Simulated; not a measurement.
The input, for the program:

```yaml
crystal:
  periodic: [false, false, false]
  atoms:
    - {symbol: O, position_ang: [0.000000, 0.000000, -1.889360]}
    - {symbol: Ga, position_ang: [0.000000, 0.000000, -0.219260]}
    - {symbol: Si, position_ang: [0.000000, 0.000000, 2.108620]}
basis:
  gaussian: {orbitals: cc-pVDZ}
total_charge: 1
magnetization: {spin_polarized: false, initial_magnetization: 4}
correlation: {active_space: {window: {electrons: 6, orbitals: 6}, states: [{multiplicity: 5, weights: [1, 1]}], root: 5}}
scf: {omitted_lower_state_checks: [cluster_reference]}
```

```sh
$ dft run in.yaml --threads 1 --pin off --events-out ev --progress --plain --max-ram 2393MiB
```

Problem. One thing in this input was set wrong on purpose, beside settings that are merely unusual. What is the gravest fault, and what does the program do?

Solution. Root beyond the states. How the run ends: refused.
```
Error: the active space averages no state 5, counted from zero
```

Time and hardware: the run behind this (3 atoms in its input) lasted 0.07 s of wall time on one thread of AMD EPYC. The host was shared, so the time is rough. The program was a development build.
